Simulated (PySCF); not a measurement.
# Spin-Hamiltonian simulation

Molecule: SMILES Cc1ccoc1, C₅H₆O.

Bonds (- single, = double, # triple, : aromatic): C1-C2 1.488 Å, C2:C3 1.423 Å, C3:C4 1.358 Å, C4:O5 1.342 Å, O5:C6 1.346 Å, C6:C2 1.362 Å. C1 carries H7, H8, H9; C3 carries H10; C4 carries H11; C6 carries H12.

[PySCF 2.14.0 with density-fitted response routines: structure optimised with GFN2-xTB; GIAO PBE0/pcSseg-1 shieldings; spin–spin couplings from B3LYP/pcJ-1 (without the spin–dipole term); in vacuum; no relativistic terms; fast rotation and ring inversion assumed for equivalent nuclei; one computed conformer]

Referencing at the same level of theory: TMS for 1H.

Shifts (ppm): H7/H8/H9 2.27, H10 6.56, H11 7.46, H12 7.33.
Couplings (Hz): H7–H8, H7–H9, H8–H9: -14.9; H7–H10, H8–H10, H9–H10: -0.6; H7–H11, H8–H11, H9–H11: 0.4; H7–H12, H8–H12, H9–H12: -1.5; H10–H11: 2.2; H10–H12: 0.6; H11–H12: 1.6.

The 6-spin Hamiltonian (Zeeman plus full scalar coupling among like nuclei) was diagonalised exactly; lines are Lorentzian, 0.5 Hz wide, and the maxima above 3 % are listed with the tallest set to 100.

**Question.** Give the 1H peak list of this spin system at 100 MHz.

**Answer.** 
Hz from δ = 0 (height): 748.1 (15), 747.8 (15), 746.1 (29), 744.4 (20), 744.0 (20), 736.3 (6), 735.7 (7), 734.8 (19), 734.2 (20), 733.2 (27), 732.7 (27), 731.8 (18), 731.2 (17), 730.2 (6), 729.7 (5), 657.7 (20), 657.1 (28), 656.5 (22), 655.5 (22), 654.9 (27), 654.3 (19), 227.8 (100), 227.3 (82), 226.7 (83), 226.2 (99)

**Question.** And at 400 MHz?

**Answer.** 
δ in ppm (height): 7.465 (16), 7.464 (17), 7.460 (28), 7.456 (18), 7.455 (17), 7.338 (5), 7.337 (6), 7.335 (18), 7.333 (19), 7.331 (27), 7.329 (27), 7.327 (19), 7.326 (18), 7.323 (6), 7.322 (5), 6.564 (20), 6.563 (28), 6.561 (22), 6.559 (22), 6.557 (28), 6.556 (20), 2.272 (100), 2.271 (82), 2.269 (83), 2.268 (100)

**Question.** Among coupled protons with different shifts, which pair is furthest from first order, and how does the field change that?

**Answer.** H11 and H12: Δν/J is about 8.1 at 100 MHz (intermediate, with clear roofing) and 32.5 at 400 MHz (close to first order). J in Hz doesn't depend on the field, while Δν in Hz grows in proportion to it.

Unscaled 3J(H,H) at this level run about 10 % above measured values.

Wall-clock times with 12 atoms in the input: PBE0/pcSseg-1 NMR shielding, 14 s; B3LYP/pcJ-1 indirect spin-spin coupling, 27 s. They ran on one thread (processor not recorded). This isn't a like-for-like benchmark.
